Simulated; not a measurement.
Molecule: C3H3, net charge 0, doublet state. SMILES: C#C[CH2]
Geometry from a B3LYP-D3(BJ)/def2-TZVP optimisation:
```xyz
6

C     -0.0011     0.0113     0.1144
C     -0.0126     0.1308     1.3291
C      0.0118    -0.1223    -1.2430
H     -0.0226     0.2347     2.3859
H      0.9454    -0.1572    -1.7878
H     -0.9114    -0.1960    -1.8016
```
Charge 0, spin multiplicity 2.

Wanted: atomisation energy, in kcal/mol. Conventions: UHF or UKS for open shells; non-relativistic; atomisation electronic, to ground-state atoms; dispersion terms only where a functional's name holds one; 6-31G* and kin with 6d, 5d where marked; spin-orbit terms left out. First-principles rows: single points at B3LYP-D3(BJ) geometries. A UHF reference is markedly spin-contaminated in at least one set, which strains HF and MP2.

```tsv
species	coefficient	E at HF/6-31G*, Eh	E at wB97X-V/def2-TZVPD, Eh
C#C[CH2]	-1	-115.25027	-116.00243
C atom	+3	-37.68086	-37.84665
H atom	+3	-0.49823	-0.50049
```

 1 Eh = 627.5095 kcal/mol.

Question: Work the quantity out at each level.

Answer: 
- HF/6-31G*: the sum of coefficient times E is 0.71300 Eh, or 447.41 kcal/mol. Result: 447.4 kcal/mol.
- wB97X-V/def2-TZVPD: the sum of coefficient times E is 0.96101 Eh, or 603.04 kcal/mol. Result: 603.0 kcal/mol.
